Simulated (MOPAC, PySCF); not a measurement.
System: H₂Si, triplet (an excited state: the ground state is a singlet): symmetric bend, bond length relaxed. Scanned: H-Si-H angle. Other coordinates (Si-H bond length) were minimised at PBE0/def2-TZVP.

Computed with: CCSD(T) on UHF/cc-pVTZ, 5 core orbitals frozen (PySCF); wB97X-V = PySCF 2.14.0 with unrestricted wB97X-V/cc-pVTZ; PM7, unrestricted, heats of formation (MOPAC).

Energies in kJ/mol, each method relative to its own lowest point.

```json
[
 {"a / °": "180", "CCSD(T)": "100.6", "wB97X-V": "103.6", "PM7": "0.0"},
 {"a / °": "172", "CCSD(T)": "92.7", "wB97X-V": "95.6", "PM7": "(withheld)"},
 {"a / °": "164", "CCSD(T)": "74.5", "wB97X-V": "76.6", "PM7": "1.8"},
 {"a / °": "156", "CCSD(T)": "53.7", "wB97X-V": "55.1", "PM7": "3.1"},
 {"a / °": "148", "CCSD(T)": "34.6", "wB97X-V": "35.4", "PM7": "(withheld)"},
 {"a / °": "140", "CCSD(T)": "18.9", "wB97X-V": "19.3", "PM7": "6.2"},
 {"a / °": "132", "CCSD(T)": "7.5", "wB97X-V": "7.7", "PM7": "(withheld)"},
 {"a / °": "124", "CCSD(T)": "1.1", "wB97X-V": "1.1", "PM7": "14.9"},
 {"a / °": "116", "CCSD(T)": "0.0", "wB97X-V": "0.0", "PM7": "23.2"},
 {"a / °": "108", "CCSD(T)": "4.8", "wB97X-V": "4.9", "PM7": "(withheld)"},
 {"a / °": "100", "CCSD(T)": "16.2", "wB97X-V": "16.4", "PM7": "50.7"},
 {"a / °": "92", "CCSD(T)": "34.7", "wB97X-V": "35.2", "PM7": "70.7"},
 {"a / °": "84", "CCSD(T)": "61.0", "wB97X-V": "62.2", "PM7": "(withheld)"},
 {"a / °": "76", "CCSD(T)": "95.7", "wB97X-V": "98.1", "PM7": "—"},
 {"a / °": "68", "CCSD(T)": "139.6", "wB97X-V": "144.0", "PM7": "—"}
]
```

### Question
Some entries are withheld; supply them.

### Answer

- 172, PM7: 0.5
- 148, PM7: 4.3
- 132, PM7: 9.5
- 108, PM7: 35.0
- 84, PM7: 94.8

Dashes: no converged value, or the column stops at the first point that the program doubted or that broke a chosen test of continuity, which isn't proof of a fault.

The scan ran from 180.0 to 60.0; beyond the range shown the relaxed Si-H bond length jumps (1.52 Å at 68°, 1.62 Å at 60°).
